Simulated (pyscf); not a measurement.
H₂As–GaH–AsH₂ (SMILES [AsH2][GaH][AsH2]) + SiH₂ (SMILES [SiH2]) [singlet] → H₃Si–AsH–GaH–AsH₂ (SMILES [SiH3][AsH][GaH][AsH2]) (insertion; singlet surface; As–H broken, As–Si, H–Si formed). Optimised with ωB97X-D3(BJ)/def2-SVP in PySCF. Energies in kcal/mol from the separated reactants.

```
level                   barrier  reaction energy
----------------------  -------  ---------------
PBE/def2-TZVP             -13.7            -65.6
r²SCAN/def2-TZVP          -13.3            -70.8
B3LYP-D3(BJ)/def2-TZVP        …            -64.3
M06-2X/def2-TZVP              …                …
ωB97M-D3(BJ)/def2-TZVP     -2.5            -63.4
HF/def2-TZVP               17.1            -55.2
```

### Question
Complete the blanks.

### Answer

- B3LYP-D3(BJ)/def2-TZVP, barrier: -6.2
- M06-2X/def2-TZVP, barrier: -5.8
- M06-2X/def2-TZVP, reaction energy: -65.5

On the reactant side the descent ends in an adduct with a As–Si contact, 14.1 kcal/mol under the separated species and 6.3 kcal/mol under the saddle at ωB97X-D3(BJ)/def2-TZVP. At PBE, r²SCAN, B3LYP-D3(BJ), M06-2X, ωB97M-D3(BJ) the saddle lies under the separated reactants, which points to a path from their complex (located at ωB97X-D3(BJ) alone). What is counted as formed (As–Si) is already present as a longer contact in the reactant adduct; forming that adduct is a step of its own. At ωB97X-D3(BJ)/def2-TZVP the barrier from the zero used here is -7.7 kcal/mol. One saddle was located; it need not be the lowest between these sides. Elements up to Kr have no core potential and no relativistic terms here.
